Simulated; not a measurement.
Input file:

```yaml
crystal:
  periodic: [false, false, false]
  atoms:
    - {symbol: Zr, position_ang: [-0.007538, 0.000000, 0.000000]}
    - {symbol: H, position_ang: [0.341107, 0.000000, -1.937684]}
    - {symbol: H, position_ang: [0.341107, 0.000000, 1.937684]}
basis:
  gaussian: {orbitals: def2-SVP}
magnetization: {spin_polarized: true, initial_magnetization: 4}
correlation: {method: ccsd_t, electrons: outside_noble_gas}
```

```sh
$ dft run in.yaml --threads 1 --pin off --events-out ev --progress --plain --max-ram 2393MiB
```

Output:

```
436 factors; integrals over basis functions are off by at most 1.3e-3 eV
mean field evaluation 1: about -1290.7854 eV, gradient 6.4e0 eV
mean field evaluation 2: about -1290.7942 eV, gradient 6.4e0 eV
mean field evaluation 4: about -1291.3079 eV, gradient 6.3e-1 eV
mean field evaluation 8: about -1291.3216 eV, gradient 7.2e-3 eV
mean field evaluation 16: about -1291.3216 eV, gradient 9.6e-3 eV
mean field evaluation 32: about -1291.6766 eV, gradient 1.3e0 eV
mean field evaluation 64: about -1291.3215 eV, gradient 1.3e-2 eV
mean field evaluation 96: about -1292.1437 eV, gradient 7.5e-2 eV
mean field evaluation 128: about -1292.1463 eV, gradient 2.9e-2 eV
mean field evaluation 160: about -1291.8417 eV, gradient 1.1e0 eV
...
mean field -1292.14868899 eV, -47.4855884707 hartree, gradient 4.3e-9 eV, S^2 6.005770; 85 other end points of the search recorded, 0 dependent functions left out
determinant -1292.14868899 eV, -47.4855884707 hartree, with singles and doubles -1294.01922498 eV, -47.5543294004 hartree
determinant -1292.13931847 eV, -47.4852441104 hartree, with singles and doubles -1294.01626776 eV, -47.5542207245 hartree
determinant -1292.09877080 eV, -47.4837540110 hartree, with singles and doubles -1293.98508873 eV, -47.5530749161 hartree
determinant -1292.07391629 eV, -47.4828406245 hartree, with singles and doubles -1293.97993562 eV, -47.5528855429 hartree
determinant -1292.00465033 eV, -47.4802951475 hartree, with singles and doubles -1293.89251976 eV, -47.5496730693 hartree
determinant -1291.96875710 eV, -47.4789760957 hartree, with singles and doubles -1293.86943349 eV, -47.5488246644 hartree
determinant -1291.84863262 eV, -47.4745616024 hartree, with singles and doubles -1294.09607784 eV, -47.5571536909 hartree
determinant -1291.84687940 eV, -47.4744971729 hartree, with singles and doubles -1294.08834191 eV, -47.5568694006 hartree
determinant -1291.76761032 eV, -47.4715840877 hartree, with singles and doubles -1293.70113831 eV, -47.5426399309 hartree
determinant -1291.74957914 eV, -47.4709214542 hartree, with singles and doubles -1294.00059753 eV, -47.5536448541 hartree
determinant -1291.71908230 eV, -47.4698007158 hartree, with singles and doubles -1293.97520102 eV, -47.5527115495 hartree
determinant -1291.61842002 eV, -47.4661014454 hartree, with singles and doubles -1293.78731290 eV, -47.5458067884 hartree
determinant -1291.40728269 eV, -47.4583422914 hartree, with singles and doubles -1293.55012394 eV, -47.5370902552 hartree
determinant -1291.35773960 eV, -47.4565216166 hartree, with singles and doubles -1293.20207545 eV, -47.5242997088 hartree
determinant -1291.35766481 eV, -47.4565188680 hartree, with singles and doubles -1293.20136081 eV, -47.5242734463 hartree
determinant -1291.32160214 eV, -47.4551935893 hartree, with singles and doubles -1293.78532325 eV, -47.5457336703 hartree
determinant -1290.98548382 eV, -47.4428414689 hartree, with singles and doubles -1293.31290290 eV, -47.5283725427 hartree
determinant -1290.98540027 eV, -47.4428383985 hartree, with singles and doubles -1293.31385713 eV, -47.5284076100 hartree
determinant -1290.75554564 eV, -47.4343913966 hartree, with singles and doubles -1292.68803902 eV, -47.5054092185 hartree
determinant -1290.67073166 eV, -47.4312745406 hartree, with singles and doubles -1292.59683651 eV, -47.5020575883 hartree
determinant -1290.54359885 eV, -47.4266024959 hartree, with singles and doubles -1292.83073922 eV, -47.5106533543 hartree
...
determinant -1289.88625227 eV, -47.4024454546 hartree, with singles and doubles -1292.00310951 eV, -47.4802385232 hartree
determinant -1289.85864690 eV, -47.4014309761 hartree, with singles and doubles -1291.59721593 eV, -47.4653222093 hartree
determinant -1289.84100939 eV, -47.4007828093 hartree, with singles and doubles -1291.64720023 eV, -47.4671590987 hartree
determinant -1289.81483370 eV, -47.3998208706 hartree, with singles and doubles -1291.95224371 eV, -47.4783692396 hartree
determinant -1289.78878879 eV, -47.3988637379 hartree, with singles and doubles -1291.66442137 eV, -47.4677919639 hartree
determinant -1289.73870261 eV, -47.3970231046 hartree, with singles and doubles -1292.41133810 eV, -47.4952406473 hartree
determinant -1289.72701090 eV, -47.3965934423 hartree, with singles and doubles -1291.95652675 eV, -47.4785266386 hartree
determinant -1289.68527450 eV, -47.3950596579 hartree, with singles and doubles -1291.76687409 eV, -47.4715570317 hartree
determinant -1289.60721388 eV, -47.3921909828 hartree, with singles and doubles -1291.72587188 eV, -47.4700502282 hartree
determinant -1289.60486027 eV, -47.3921044895 hartree, with singles and doubles -1291.69687903 eV, -47.4689847607 hartree
determinant -1289.58640552 eV, -47.3914262899 hartree, with singles and doubles -1291.83216473 eV, -47.4739564186 hartree
determinant -1289.49470142 eV, -47.3880562262 hartree, with singles and doubles -1292.02113484 eV, -47.4809009420 hartree
determinant -1289.49347526 eV, -47.3880111656 hartree, with singles and doubles -1292.02235384 eV, -47.4809457396 hartree
determinant -1289.46935869 eV, -47.3871248983 hartree, with singles and doubles -1291.80916483 eV, -47.4731111878 hartree
determinant -1289.41422892 eV, -47.3850989164 hartree, with singles and doubles -1291.66914132 eV, -47.4679654188 hartree
determinant -1289.38087987 eV, -47.3838733614 hartree, with singles and doubles -1291.61811738 eV, -47.4660903233 hartree
determinant -1289.26150445 eV, -47.3794863956 hartree, with singles and doubles -1291.44633367 eV, -47.4597773885 hartree
determinant -1289.22988856 eV, -47.3783245331 hartree, with singles and doubles -1291.43643204 eV, -47.4594135103 hartree
determinant -1289.21347057 eV, -47.3777211833 hartree, with singles and doubles -1291.28707993 eV, -47.4539249215 hartree
determinant -1288.97333926 eV, -47.3688965203 hartree, with singles and doubles -1291.37869262 eV, -47.4572916260 hartree
determinant -1292.14868899 eV, -47.4855884707 hartree, with singles and doubles -1294.03826877 eV, -47.5550292467 hartree
determinant -1292.13931847 eV, -47.4852441104 hartree, with singles and doubles -1294.03624296 eV, -47.5549547994 hartree
determinant -1292.09877080 eV, -47.4837540110 hartree, with singles and doubles -1294.00866466 eV, -47.5539413155 hartree
determinant -1292.07391629 eV, -47.4828406245 hartree, with singles and doubles -1294.00522466 eV, -47.5538148980 hartree
determinant -1292.00465033 eV, -47.4802951475 hartree, with singles and doubles -1293.91852754 eV, -47.5506288377 hartree
determinant -1291.96875710 eV, -47.4789760957 hartree, with singles and doubles -1293.89593075 eV, -47.5497984209 hartree
determinant -1291.84863262 eV, -47.4745616024 hartree, with singles and doubles -1294.11281494 eV, -47.5577687680 hartree
determinant -1291.84687940 eV, -47.4744971729 hartree, with singles and doubles -1294.10338202 eV, -47.5574221143 hartree
determinant -1291.76761032 eV, -47.4715840877 hartree, with singles and doubles -1293.67107714 eV, -47.5415352031 hartree
determinant -1291.74957914 eV, -47.4709214542 hartree, with singles and doubles -1294.01610287 eV, -47.5542146650 hartree
determinant -1291.71908230 eV, -47.4698007158 hartree, with singles and doubles -1293.99660756 eV, -47.5534982254 hartree
determinant -1291.61842002 eV, -47.4661014454 hartree, with singles and doubles -1293.82542858 eV, -47.5472075138 hartree
determinant -1291.40728269 eV, -47.4583422914 hartree, with singles and doubles -1293.62035669 eV, -47.5396712610 hartree
determinant -1291.32160214 eV, -47.4551935893 hartree, with singles and doubles -1293.84904198 eV, -47.5480752905 hartree
4 core orbitals not correlated: weight in the atoms' cores, before any rotation towards them, 0.998 or more for the frozen orbitals, at most 0.002 for the correlated occupied ones
reference -1291.84863262 eV, -47.4745616024 hartree; 5, 1 occupied and 32, 36 virtual orbitals, 436 factors
second order -1.65394897 eV of doubles, -0.00000000 eV of singles
...
cycle  13  -2.26405210 eV  change   -7.4e-5 eV  update   3.3e-4
cycle  14  -2.26413381 eV  change   -8.2e-5 eV  update   2.1e-4
cycle  15  -2.26410748 eV  change    2.6e-5 eV  update   1.2e-4
cycle  16  -2.26408316 eV  change    2.4e-5 eV  update   7.2e-5
cycle  17  -2.26416680 eV  change   -8.4e-5 eV  update   3.5e-5
cycle  18  -2.26421081 eV  change   -4.4e-5 eV  update   1.6e-5
cycle  19  -2.26419430 eV  change    1.7e-5 eV  update   8.6e-6
cycle  20  -2.26418254 eV  change    1.2e-5 eV  update   5.0e-6
cycle  21  -2.26418364 eV  change   -1.1e-6 eV  update   3.7e-6
cycle  22  -2.26418385 eV  change   -2.1e-7 eV  update   2.7e-6
perturbative correction -0.07737769 eV, -0.0028435778 hartree
WARN: these amplitudes may be one of several solutions (largest doubles amplitude 0.10, level shift 4.82 eV)
Total energy: -1294.19019417 eV, -47.5606124020 hartree
```

The determinant lies 0.30 eV above the lowest one of its kind in the log.

Ran on 1 thread of Intel Xeon 6975P-C, shared host: 21 s wall, 0.14 GiB peak host memory.
